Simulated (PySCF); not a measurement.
Point groups of optimised structures. Level of theory: PySCF, PBE0-D3(BJ)/def2-SVP geometry optimisation, gas phase. The symmetry is that of the one conformer found, every atom within 0.08 Å of its image; none is proved a minimum here. Atoms past krypton carry def2 core potentials.

(1) `[O:1]=[N+:2]([O-:3])[c:4]1[cH:5][cH:6][cH:7][s:8]1`: symmetry, top, dipole?

(2) What symmetry has `[CH3:1][CH:2]([CH3:3])[c:4]1[cH:5][cH:6][cH:7][cH:8][n:9]1` with C1–C2–C4–C5 118° (2-isopropylpyridine)?

(3) `N#C[C@@H]1CC[C@H]2C[C@@H]1C2`: symmetry, top, dipole?

(4) What symmetry has `[CH3:1][c:2]1[cH:3][cH:4][c:5]([CH2:6][NH2:7])[cH:8][cH:9]1` with C4–C5–C6–N7 -88°, C5–C6–N7–H -57° and 58°, H–C1–C2–C3 30° (nearest H)?

(5) `N` (NH3): symmetry, top, dipole?

(6) Point group, rotor type and polarity of Si(CCH)2H2, `[H][Si]([H])(C#C)C#C`?

(7) Point group, rotor type and polarity of Mo(NH)F4, `[NH]=[Mo]([F])([F])([F])[F]`?

(8) What symmetry has `[CH3:1][N:2]([CH3:3])[C@@:4]12[CH:5]=[CH:6][C@H:7]3[C@@H:8]1[C@@H:9]23` with C1–N2–C4–C5 -66°, H–C1–N2–C3 57° (nearest H), H–C3–N2–C1 -57° (nearest H)?

Answers

(1) Cs; asymmetric top; symmetry number 1; 2 operations, which sort the 11 atoms into 11 sets; dipole 4.69 D, in the ab plane, which is the mirror; A, B, C = 3834, 1529, 1093 MHz; heavy atoms equivalent by symmetry: none.

(2) Cs; near-prolate asymmetric top; symmetry number 1; 2 operations, which sort the 20 atoms into 16 sets; dipole 1.73 D, in the ab plane, which is the mirror.

(3) C1; asymmetric top; symmetry number 1; this conformer is chiral (no improper operation); dipole 4.17 D; A, B, C = 3222, 1332, 1152 MHz.

(4) Cs; near-prolate asymmetric top; symmetry number 1; 2 operations, which sort the 20 atoms into 13 sets; dipole 1.61 D, in the ac plane, which is the mirror; heavy atoms equivalent by symmetry: C3/C9, C4/C8.

(5) C3v; oblate symmetric top; symmetry number 3; 6 operations, which sort the 4 atoms into 2 sets; dipole 1.79 D, along the axis; A, B, C = 291950, 291930, 190844 MHz.

(6) C2v; near-prolate asymmetric top; symmetry number 2; 4 operations, which sort the 9 atoms into 5 sets; dipole 0.60 D, along b, the twofold axis; A, B, C = 9401, 2196, 1818 MHz.

(7) C4v; oblate symmetric top; symmetry number 4; 8 operations, which sort the 7 atoms into 4 sets; dipole 3.12 D, along the axis; A, B, C = 2756, 2756, 2084 MHz.

(8) Cs; near-prolate asymmetric top; symmetry number 1; 2 operations, which sort the 20 atoms into 14 sets; dipole 0.47 D, in the ab plane, which is the mirror; heavy atoms equivalent by symmetry: C1/C3, C8/C9.

Time and hardware: 8 timed runs behind this (PBE0-D3(BJ)/def2-SVP geometry optimisation; inputs of 4 to 20 atoms) took 1 s to 3.2 min of wall time each (median 56 s), on one thread of Arm Neoverse V1 or Intel Xeon at 2.5 GHz (where recorded). Some hosts were shared with other jobs.
